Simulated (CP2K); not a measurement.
**C4H8N+ (SMILES CC#[N+]CC): GFN2-xTB**

What is the vertical ionisation energy of C4H8N+ at GFN2-xTB? 

The calculation is run with CP2K 2026.2.

2 further runs of the same task are left out: 1 that didn't finish, 1 set aside as unsound or not needed.

## (1) The system as given

C4H8N+ has 13 atoms, charge +1, and is taken as a singlet. SMILES: `CC#[N+]CC`. The shape is that of a GFN2-xTB optimisation.

Bond lengths: C1–C2 1.402 Å, C2–N3 1.150 Å, N3–C4 1.387 Å, C4–C5 1.527 Å, C1–H6 1.093 Å, C1–H7 1.093 Å, C1–H8 1.093 Å, C4–H9 1.095 Å, C4–H10 1.095 Å, C5–H11 1.087 Å, C5–H12 1.087 Å, C5–H13 1.086 Å. Some angles: C1–C2–N3 178.7°, C2–N3–C4 175.8°, N3–C4–C5 110.9°, C2–C1–H6 110.2°, C2–C1–H7 109.9°, C2–C1–H8 110.1°, N3–C4–H9 107.5°, N3–C4–H10 107.5°, C5–C4–H9 110.9°, C5–C4–H10 110.9°.

## (2) A single-point energy at GFN2-xTB

File gas.inp:

```
&GLOBAL
 PROJECT_NAME gas
 RUN_TYPE ENERGY
 PRINT_LEVEL MEDIUM
&END

&FORCE_EVAL
 METHOD Quickstep
 &DFT
  CHARGE 1
  &QS
   METHOD XTB
   EPS_DEFAULT 1.0E-10
   &XTB
    GFN_TYPE TBLITE
    &TBLITE
     METHOD GFN2
    &END
    CHECK_ATOMIC_CHARGES F
   &END
  &END
  &POISSON
   PERIODIC NONE
   POISSON_SOLVER ANALYTIC
  &END
  &SCF
   SCF_GUESS ATOMIC
   EPS_SCF 1.0E-06
   MAX_SCF 150
   ADDED_MOS 2
   &DIAGONALIZATION
    ALGORITHM STANDARD
   &END
   &MIXING
    METHOD DIRECT_P_MIXING
    ALPHA 0.4
   &END
   &SMEAR ON
    METHOD FERMI_DIRAC
    ELECTRONIC_TEMPERATURE [K] 300
   &END
  &END
  &PRINT
   &MOMENTS
    PERIODIC F
    REFERENCE COM
    MAX_MOMENT 1
   &END
   &MO ON
    ENERGIES T
    OCCUPATION_NUMBERS T
    NDIGITS 6
    &EACH
     QS_SCF 0
    &END
    ADD_LAST NUMERIC
   &END
   &HIRSHFELD OFF
   &END
  &END
 &END
 &SUBSYS
  &CELL
   ABC 15.4 13.1 14.3
   PERIODIC NONE
  &END
  &COORD
   C     -2.328600     0.085250     1.175150
   C     -1.019110     0.232570     0.697570
   N      0.060020     0.370460     0.324240
   C      1.342310     0.464640    -0.195740
   C      1.567620    -0.583010    -1.283270
   H     -2.314840    -0.215460     2.225760
   H     -2.852220    -0.679230     0.595300
   H     -2.869630     1.030560     1.083270
   H      1.462350     1.476190    -0.596640
   H      2.045060     0.326310     0.632060
   H      1.451240    -1.588230    -0.887550
   H      0.875710    -0.442810    -2.109170
   H      2.580090    -0.477250    -1.660980
  &END
  &TOPOLOGY
   &CENTER_COORDINATES
   &END
  &END
 &END
&END
```

Command:

```sh
$ OMP_NUM_THREADS=1 cp2k.psmp gas.inp > gas.out
```

The log of the run, cut to the lines that bear on the results:

```text
CP2K| version string:                                       CP2K version 2026.2
[...]
 GLOBAL| Method name                                                        CP2K
[...]
 GLOBAL| Run type                                                         ENERGY
[...]
                             - Atoms:                                         13
[...]
                             - Spherical basis functions:                     28
[...]
 Number of electrons:                                                         28
[...]
  *** SCF run converged in    14 steps ***
[...]
  Fermi energy:                                                -0.47668711153859
[...]
 TB_DIPOLE| Moment [Debye]         -2.08538159       0.36495292       1.31501030
 TB_DIPOLE| Derivative [a.u.]       0.00000000       0.00000000       0.00000000
[...]
 ENERGY| Total FORCE_EVAL ( QS ) energy [hartree]            -15.108458450897016
[...]
```

It took 1.2 s on 1 thread of Intel Xeon Platinum 8259CL at 2.50GHz (Skylake/Cascade Lake), shared host; peak memory 0.19 GiB.

## (3) Doublet [C4H8N]2+

File job.inp:

```
&GLOBAL
   PROJECT_NAME job
   RUN_TYPE ENERGY
   PRINT_LEVEL MEDIUM
&END
&FORCE_EVAL
   METHOD QS
   &DFT
      CHARGE 2
      MULTIPLICITY 2
      SPIN_POLARIZED T
      &QS
         METHOD XTB
         EPS_DEFAULT 1.0E-10
         &XTB
            GFN_TYPE TBLITE
            &TBLITE
               METHOD GFN2
            &END
            CHECK_ATOMIC_CHARGES F
         &END
      &END
      # no periodic images
      &POISSON
         PERIODIC NONE
         POISSON_SOLVER ANALYTIC
      &END
      &SCF
         SCF_GUESS ATOMIC
         EPS_SCF 1.0E-06
         MAX_SCF 150
         ADDED_MOS 8
         &DIAGONALIZATION
            ALGORITHM STANDARD
         &END
         &MIXING
            METHOD DIRECT_P_MIXING
            ALPHA 0.4
         &END
      &END
      # extra output
      &PRINT
         &MOMENTS
            PERIODIC F
            REFERENCE COM
            MAX_MOMENT 1
         &END
         &MO ON
            ENERGIES T
            OCCUPATION_NUMBERS T
            NDIGITS 6
            &EACH
               QS_SCF 0
            &END
            ADD_LAST NUMERIC
         &END
         &HIRSHFELD OFF
         &END
      &END
   &END
   # structure
   &SUBSYS
      &CELL
         ABC 15.4 13.1 14.3
         PERIODIC NONE
      &END
      &COORD
         C     -2.328600     0.085250     1.175150
         C     -1.019110     0.232570     0.697570
         N      0.060020     0.370460     0.324240
         C      1.342310     0.464640    -0.195740
         C      1.567620    -0.583010    -1.283270
         H     -2.314840    -0.215460     2.225760
         H     -2.852220    -0.679230     0.595300
         H     -2.869630     1.030560     1.083270
         H      1.462350     1.476190    -0.596640
         H      2.045060     0.326310     0.632060
         H      1.451240    -1.588230    -0.887550
         H      0.875710    -0.442810    -2.109170
         H      2.580090    -0.477250    -1.660980
      &END
      &TOPOLOGY
         &CENTER_COORDINATES
         &END
      &END
   &END
&END
```

Command:

```sh
$ OMP_NUM_THREADS=1 cp2k.psmp -i job.inp -o job.out
```

The log of the run, cut to the lines that bear on the results:

```text
CP2K| version string:                                       CP2K version 2026.2
[...]
 GLOBAL| Method name                                                        CP2K
[...]
 GLOBAL| Run type                                                         ENERGY
[...]
                             - Atoms:                                         13
[...]
                             - Spherical basis functions:                     28
[...]
 Number of electrons:                                                         14
[...]
  *** SCF run converged in    16 steps ***
[...]
  Fermi energy:                                                -0.82355085707367
[...]
 TB_DIPOLE| Moment [Debye]         -0.12470288      -0.43772729      -0.33117054
 TB_DIPOLE| Derivative [a.u.]       0.00000000       0.00000000       0.00000000
[...]
 ENERGY| Total FORCE_EVAL ( QS ) energy [hartree]            -14.390905759891828
[...]
```

It took 1.4 s on 1 thread of Intel Xeon Platinum 8259CL at 2.50GHz (Skylake/Cascade Lake), shared host; peak memory 0.19 GiB.

## (4) What came out

Level: GFN2-xTB.

| quantity | value |
| --- | --- |
| singlet C4H8N+: total energy | -15.10846 Eh |
| singlet C4H8N+: HOMO energy | -16.66 eV |
| singlet C4H8N+: LUMO energy | -12.07 eV |
| singlet C4H8N+: HOMO–LUMO gap | 4.59 eV |
| doublet [C4H8N]2+: total energy | -14.39091 Eh |
| doublet [C4H8N]2+: HOMO energy (highest over α and β) | -22.54 eV |
| doublet [C4H8N]2+: LUMO energy (lowest over α and β) | -22.28 eV |
| vertical ionisation energy (to the doublet dication) | 19.526 eV |

In words: Removing an electron at fixed nuclei costs 19.53 eV (1884 kJ/mol). xTB total energies overstate such differences by several eV unless an empirical shift is taken off; none is applied here.
